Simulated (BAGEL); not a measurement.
# C4H9F (1-fluorobutane): HF/6-31G(d) (density fitting with cc-pvqz-jkfit, spherical functions)

What is the energy change on altering one bond length of C4H9F (1-fluorobutane) at HF/6-31G* (density fitting with cc-pvqz-jkfit, spherical functions)? 

Program for the calculation: BAGEL 1.2.2.

5 further runs of the same task are left out: 4 that didn't finish, 1 set aside as unsound or not needed. Runs told in other sessions of the task aren't counted.

## Step 1: The system as given

C4H9F: 14 atoms, total charge 0, spin state singlet. SMILES: `CCCCF`. The shape is that of a PBE0-D4/def2-TZVP optimisation. This is one conformer, not always the lowest.

Bond lengths: C1–C2 1.521 Å, C2–C3 1.524 Å, C3–C4 1.508 Å, C4–F5 1.386 Å, C1–H6 1.092 Å, C1–H7 1.094 Å, C1–H8 1.092 Å, C2–H9 1.094 Å, C2–H10 1.096 Å, C3–H11 1.095 Å, C3–H12 1.094 Å, C4–H13 1.094 Å, C4–H14 1.096 Å. Some angles: C1–C2–C3 114.2°, C2–C3–C4 113.1°, C3–C4–F5 110.1°, C1–C2–H9 109.1°, C1–C2–H10 109.6°, C3–C2–H9 108.3°, C3–C2–H10 109.4°, C2–C1–H6 111.0°, C2–C1–H7 111.0°, C2–C1–H8 112.2°.

## Step 2: A single-point energy at HF/6-31G(d) (density fitting with cc-pvqz-jkfit, spherical functions)

The input, input.json:

```json
{ "bagel" : [

{
  "title" : "molecule",
  "basis" : "6-31gs.json",
  "df_basis" : "cc-pvqz-jkfit",
  "angstrom" : true,
  "geometry" : [
    { "atom" : "C", "xyz" : [   -1.462120,   -0.659550,   -0.456040 ] },
    { "atom" : "C", "xyz" : [   -0.009050,   -0.512810,   -0.881930 ] },
    { "atom" : "C", "xyz" : [    0.720660,    0.653560,   -0.225970 ] },
    { "atom" : "C", "xyz" : [    0.875670,    0.491860,    1.265500 ] },
    { "atom" : "F", "xyz" : [    1.615220,    1.543050,    1.783150 ] },
    { "atom" : "H", "xyz" : [   -1.956770,   -1.455360,   -1.017060 ] },
    { "atom" : "H", "xyz" : [   -2.017560,    0.265850,   -0.633550 ] },
    { "atom" : "H", "xyz" : [   -1.558110,   -0.903360,    0.604550 ] },
    { "atom" : "H", "xyz" : [    0.034600,   -0.378220,   -1.966670 ] },
    { "atom" : "H", "xyz" : [    0.531960,   -1.443270,   -0.673530 ] },
    { "atom" : "H", "xyz" : [    0.188590,    1.589580,   -0.427380 ] },
    { "atom" : "H", "xyz" : [    1.719820,    0.755940,   -0.660170 ] },
    { "atom" : "H", "xyz" : [   -0.088490,    0.489070,    1.781690 ] },
    { "atom" : "H", "xyz" : [    1.405570,   -0.436330,    1.507400 ] }
  ]
},
{
  "title" : "hf"
},
{
  "title" : "print",
  "file" : "orbitals.molden",
  "orbitals" : true
}

]}
```

The basis set 6-31G* is read from a file made from the Basis Set Exchange's data (not shown).

On the command line:

```console
$ BAGEL_NUM_THREADS=1 BAGEL input.json > input.out
```

What it wrote:

```text
* using 1 threads per process

  ===============================================================
  ===============================================================

  *** Geometry ***

  { "atom" : "C", "xyz" : [     -2.763006,     -1.246369,     -0.861791 ] },
  { "atom" : "C", "xyz" : [     -0.017102,     -0.969070,     -1.666606 ] },
  { "atom" : "C", "xyz" : [      1.361850,      1.235049,     -0.427021 ] },
  { "atom" : "C", "xyz" : [      1.654776,      0.929481,      2.391448 ] },
  { "atom" : "F", "xyz" : [      3.052323,      2.915942,      3.369665 ] },
  { "atom" : "H", "xyz" : [     -3.697759,     -2.750232,     -1.921965 ] },
  { "atom" : "H", "xyz" : [     -3.812636,      0.502384,     -1.197236 ] },
  { "atom" : "H", "xyz" : [     -2.944401,     -1.707103,      1.142434 ] },
  { "atom" : "H", "xyz" : [      0.065385,     -0.714732,     -3.716468 ] },
  { "atom" : "H", "xyz" : [      1.005259,     -2.727385,     -1.272787 ] },
  { "atom" : "H", "xyz" : [      0.356383,      3.003871,     -0.807631 ] },
  { "atom" : "H", "xyz" : [      3.249989,      1.428520,     -1.247540 ] },
  { "atom" : "H", "xyz" : [     -0.167222,      0.924208,      3.366906 ] },
  { "atom" : "H", "xyz" : [      2.656142,     -0.824544,      2.848573 ] },

  Number of auxiliary basis functions:      989

  Since a DF basis is specified, we compute 2- and 3-index integrals:
    o Being stored without compression. Storage requirement is 0.061 GB

  Number of basis functions:       88
  Number of electrons      :       42

    * METHOD: MOLECULE                             1.39

  *** RHF ***

  === Nuclear Repulsion ===
   185.9619341480

      * DIIS with orbital gradients will be used.

  === RHF iteration (6-31gs.json) ===
      0       -255.97734404          0.01618403           0.24
      1       -256.11107383          0.00732729           0.23
      2       -256.14023667          0.00184677           0.23
      3       -256.14234616          0.00040357           0.23
      4       -256.14243989          0.00007298           0.20
      5       -256.14244545          0.00001668           0.22
      6       -256.14244577          0.00000656           0.22
      7       -256.14244581          0.00000180           0.21
      8       -256.14244581          0.00000040           0.21
      9       -256.14244581          0.00000016           0.22
     10       -256.14244581          0.00000005           0.22
     11       -256.14244581          0.00000001           0.22
     12       -256.14244581          0.00000000           0.21
    * SCF iteration converged.

    * Permanent dipole moment:
           (    0.437059,     0.590168,     0.425334) a.u.

    * METHOD: HF                                   3.30

    * METHOD: PRINT                                0.02

  ===============================================================
```

It took 5.1 s on 1 thread of Arm Neoverse V1, shared host; peak memory 0.21 GiB.

## Step 3: The distorted shape

The input, job.json:

```json
{ "bagel": [

{
  "title": "molecule",
  "basis": "6-31gs.json",
  "df_basis": "cc-pvqz-jkfit",
  "angstrom": "true",
  "geometry": [
    { "atom": "C", "xyz": [      -1.612030,      -0.674911,      -0.390894 ] },
    { "atom": "C", "xyz": [      -0.158960,      -0.528171,      -0.816784 ] },
    { "atom": "C", "xyz": [       0.570750,       0.638199,      -0.160824 ] },
    { "atom": "C", "xyz": [       0.725760,       0.476499,       1.330646 ] },
    { "atom": "F", "xyz": [       1.465310,       1.527689,       1.848296 ] },
    { "atom": "H", "xyz": [      -2.106680,      -1.470721,      -0.951914 ] },
    { "atom": "H", "xyz": [      -2.167470,       0.250489,      -0.568404 ] },
    { "atom": "H", "xyz": [      -1.708020,      -0.918721,       0.669696 ] },
    { "atom": "H", "xyz": [      -0.115310,      -0.393581,      -1.901524 ] },
    { "atom": "H", "xyz": [       0.382050,      -1.458631,      -0.608384 ] },
    { "atom": "H", "xyz": [       0.038680,       1.574219,      -0.362234 ] },
    { "atom": "H", "xyz": [       1.719820,       0.755940,      -0.660170 ] },
    { "atom": "H", "xyz": [      -0.238400,       0.473709,       1.846836 ] },
    { "atom": "H", "xyz": [       1.255660,      -0.451691,       1.572546 ] }
  ]
},

{
  "title": "hf"
},

{
  "title": "print",
  "file": "orbitals.molden",
  "orbitals": "true"
}

]}
```

The basis set 6-31G* is read from a file made from the Basis Set Exchange's data (not shown).

On the command line:

```console
$ BAGEL_NUM_THREADS=1 BAGEL job.json > job.out
```

What it wrote:

```text
* using 1 threads per process

  ===============================================================
  ===============================================================

  *** Geometry ***

  { "atom" : "C", "xyz" : [     -3.046295,     -1.275397,     -0.738683 ] },
  { "atom" : "C", "xyz" : [     -0.300391,     -0.998099,     -1.543498 ] },
  { "atom" : "C", "xyz" : [      1.078561,      1.206021,     -0.303913 ] },
  { "atom" : "C", "xyz" : [      1.371488,      0.900453,      2.514557 ] },
  { "atom" : "F", "xyz" : [      2.769035,      2.886914,      3.492773 ] },
  { "atom" : "H", "xyz" : [     -3.981048,     -2.779260,     -1.798857 ] },
  { "atom" : "H", "xyz" : [     -4.095925,      0.473356,     -1.074128 ] },
  { "atom" : "H", "xyz" : [     -3.227690,     -1.736131,      1.265542 ] },
  { "atom" : "H", "xyz" : [     -0.217904,     -0.743760,     -3.593360 ] },
  { "atom" : "H", "xyz" : [      0.721970,     -2.756413,     -1.149679 ] },
  { "atom" : "H", "xyz" : [      0.073095,      2.974843,     -0.684523 ] },
  { "atom" : "H", "xyz" : [      3.249989,      1.428520,     -1.247540 ] },
  { "atom" : "H", "xyz" : [     -0.450511,      0.895180,      3.490014 ] },
  { "atom" : "H", "xyz" : [      2.372854,     -0.853572,      2.971681 ] },

  Number of auxiliary basis functions:      989

  Since a DF basis is specified, we compute 2- and 3-index integrals:
    o Being stored without compression. Storage requirement is 0.061 GB

  Number of basis functions:       88
  Number of electrons      :       42

    * METHOD: MOLECULE                             1.36

  *** RHF ***

  === Nuclear Repulsion ===
   185.2705909766

      * DIIS with orbital gradients will be used.

  === RHF iteration (6-31gs.json) ===
      0       -255.96300541          0.01614269           0.20
      1       -256.09639134          0.00734357           0.19
      2       -256.12587327          0.00184793           0.20
      3       -256.12800692          0.00040090           0.20
      4       -256.12809918          0.00007512           0.20
      5       -256.12810506          0.00001754           0.21
      6       -256.12810543          0.00000701           0.21
      7       -256.12810547          0.00000187           0.20
      8       -256.12810547          0.00000038           0.21
      9       -256.12810547          0.00000016           0.22
     10       -256.12810547          0.00000005           0.20
     11       -256.12810547          0.00000001           0.20
     12       -256.12810547          0.00000000           0.20
    * SCF iteration converged.

    * Permanent dipole moment:
           (    0.505015,     0.607707,     0.396574) a.u.

    * METHOD: HF                                   3.09

    * METHOD: PRINT                                0.02

  ===============================================================
```

Wall time 4.8 s (1 thread of Arm Neoverse V1, shared host); peak memory 0.22 GiB.

## Step 4: Summary of results

At HF/6-31G* (density fitting with cc-pvqz-jkfit, spherical functions):

| quantity | value |
| --- | --- |
| first shape: total energy | -256.14245 Eh |
| first shape: dipole moment | 2.16 D |
| first shape: HOMO energy | -12.67 eV |
| first shape: LUMO energy | 5.97 eV |
| first shape: HOMO–LUMO gap | 18.64 eV |
| distorted shape: total energy | -256.12811 Eh |
| distorted shape: dipole moment | 2.25 D |
| distorted shape: HOMO energy | -12.40 eV |
| distorted shape: LUMO energy | 5.79 eV |
| distorted shape: HOMO–LUMO gap | 18.19 eV |
| energy change with the C3–H12 bond stretched from 1.094 to 1.258 Å | 0.390 eV |

In words: With the C3–H12 bond stretched from 1.094 to 1.258 Å the energy rises by 0.39 eV (37.7 kJ/mol). The first shape isn't relaxed at this level, so the change isn't measured from a minimum.
